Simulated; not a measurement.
Input for the program: R-B2PLYP/def2-TZVPPD on NH3 (SMILES N). Files ending in .json are basis or fitting sets from the Basis Set Exchange.

Input:
```yaml
crystal:
  periodic: [false, false, false]
  atoms:
    - {symbol: N, position_ang: [-0.17450556, 0.03282820, 0.74719307]}
    - {symbol: H, position_ang: [-0.14679783, 0.95387266, 0.32494152]}
    - {symbol: H, position_ang: [0.65866395, -0.46350876, 0.45284551]}
    - {symbol: H, position_ang: [-0.97520889, -0.45671542, 0.36445364]}
basis:
  gaussian:
    orbitals: def2-TZVPPD.json
hamiltonian:
  xc: {name: B2PLYP}
magnetization: {spin_polarized: false}
correlation: {electrons: outside_noble_gas}
scf: {lower_state_search: off}
```

Program output:

```
WARN dft: RAYON_NUM_THREADS=1 ignored (pool sized by the plan → 1); use --threads N
Functional definition: B2PLYP
these checks for a lower state are left out or cut short: stability, starts, cluster_reference, orbital_swaps, neighbouring_geometries, increment
integrals: 0.03 GiB planned
497 factors; integrals over basis functions are off by at most 7.5e-4 eV
mean field: 0.16 GiB planned
mean field evaluation 1: about -1532.7178 eV, gradient 4.5e1 eV
mean field evaluation 2: about -1532.7177 eV, gradient 4.5e1 eV
mean field evaluation 4: about -1536.4088 eV, gradient 1.5e0 eV
mean field evaluation 8: about -1536.4146 eV, gradient 1.7e-2 eV
mean field evaluation 16: about -1536.4146 eV, gradient 2.2e-6 eV
mean field -1536.41460024 eV, -56.4621951397 hartree, gradient 2.2e-6 eV, S^2 0.000000; 0 other end points of the search recorded, 0 dependent functions left out
1 core orbitals not correlated
reference -1536.41470397 eV, -56.4621989517 hartree; 4, 4 occupied and 83, 83 virtual orbitals, 497 factors
second order -7.69456282 eV of doubles, -0.00000000 eV of singles
Total energy: -1538.49223593 eV, -56.5385468431 hartree
Checks for a lower state left out: stability, starts, cluster_reference, orbital_swaps, neighbouring_geometries, increment
```

The run converged.

Cost: roughly 0.3 core-seconds.
